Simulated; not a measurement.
The input, for the program:

```yaml
crystal:
  periodic: [false, false, false]
  atoms:
    - {symbol: Ge, position_ang: [0.000000, 0.000000, 0.000000]}
    - {symbol: Ga, position_ang: [0.000000, 0.000000, 3.008000]}
basis:
  gaussian: {orbitals: 6-31G, point_charges: [{charge: 0.50, position_ang: [3.868, -0.263, -0.592]}]}
magnetization: {spin_polarized: false, initial_magnetization: 3}
correlation: {method: fic_mrcisd_q, electrons: outside_noble_gas, active_space: {window: {electrons: 3, orbitals: 4}, states: [{multiplicity: 4, weights: [0.5, 1]}]}}
```

```sh
$ dft run in.yaml --threads 1 --pin off --events-out ev --progress --plain --max-ram 2393MiB
```

Output:

```
834 factors; integrals over basis functions are off by at most 8.7e-8 eV
mean field evaluation 1: about -108788.8291 eV, gradient 5.3e0 eV
mean field evaluation 2: about -108788.8403 eV, gradient 5.4e0 eV
mean field evaluation 4: about -108789.2822 eV, gradient 1.5e0 eV
mean field evaluation 8: about -108789.3179 eV, gradient 1.8e-1 eV
mean field -108789.31908027 eV, -3997.9337361509 hartree, gradient 1.8e-6 eV, S^2 3.750000; 0 other end points of the search recorded, 0 dependent functions left out
reference -108789.31908027 eV, -3997.9337361509 hartree; 33, 30 occupied and 25, 28 virtual orbitals, 834 factors
state -108789.15104722 eV, -3997.9275610503 hartree
state -108787.75633245 eV, -3997.8763062278 hartree
contracted CI cycle   1: correlation 0.00000000 eV, 0.0000000000 hartree, residual 7.56e0 eV
contracted CI cycle   2: correlation -1.74852268 eV, -0.0642570234 hartree, residual 1.93e0 eV
contracted CI cycle   3: correlation -1.88665774 eV, -0.0693333932 hartree, residual 6.51e-1 eV
contracted CI cycle   4: correlation -1.91065110 eV, -0.0702151328 hartree, residual 3.98e-1 eV
contracted CI cycle   5: correlation -1.91681971 eV, -0.0704418251 hartree, residual 1.72e-1 eV
contracted CI cycle   6: correlation -1.91785948 eV, -0.0704800359 hartree, residual 6.81e-2 eV
contracted CI cycle   7: correlation -1.91802169 eV, -0.0704859971 hartree, residual 2.86e-2 eV
contracted CI cycle   8: correlation -1.91805490 eV, -0.0704872175 hartree, residual 1.26e-2 eV
contracted CI cycle   9: correlation -1.91806064 eV, -0.0704874284 hartree, residual 4.93e-3 eV
contracted CI cycle  10: correlation -1.91806132 eV, -0.0704874534 hartree, residual 1.64e-3 eV
contracted CI cycle  11: correlation -1.91806139 eV, -0.0704874561 hartree, residual 5.39e-4 eV
state -108789.15104722 eV, -3997.9275610503 hartree; corrected -108791.30893060 eV, -3998.0068618016 hartree
contracted CI cycle   1: correlation 0.00000000 eV, 0.0000000000 hartree, residual 7.18e0 eV
contracted CI cycle   2: correlation -1.49733718 eV, -0.0550261264 hartree, residual 1.75e0 eV
contracted CI cycle   3: correlation -1.58515605 eV, -0.0582534103 hartree, residual 4.98e-1 eV
contracted CI cycle   4: correlation -1.59555029 eV, -0.0586353915 hartree, residual 2.27e-1 eV
contracted CI cycle   5: correlation -1.59788867 eV, -0.0587213257 hartree, residual 1.12e-1 eV
contracted CI cycle   6: correlation -1.59836110 eV, -0.0587386868 hartree, residual 4.26e-2 eV
contracted CI cycle   7: correlation -1.59842460 eV, -0.0587410205 hartree, residual 1.53e-2 eV
contracted CI cycle   8: correlation -1.59843583 eV, -0.0587414332 hartree, residual 9.20e-3 eV
contracted CI cycle   9: correlation -1.59844035 eV, -0.0587415993 hartree, residual 5.57e-3 eV
contracted CI cycle  10: correlation -1.59844203 eV, -0.0587416611 hartree, residual 3.55e-3 eV
contracted CI cycle  11: correlation -1.59844265 eV, -0.0587416838 hartree, residual 2.00e-3 eV
contracted CI cycle  12: correlation -1.59844281 eV, -0.0587416898 hartree, residual 9.98e-4 eV
state -108787.75633245 eV, -3997.8763062278 hartree; corrected -108789.48318119 eV, -3997.9397667484 hartree
Total energy: -108790.09176432 eV, -3997.9621317662 hartree
```

The total printed last is the weighted mean of the 2 states, 1.217 eV above the lowest of them, and is no single state's energy. Before any correction even the lowest state lies above the reference determinant, by 0.17 eV, so the averaged orbitals or the space serve it badly.

Ran on 1 thread of Arm Neoverse V2, shared host: 4.2 s wall, 0.18 GiB peak host memory.
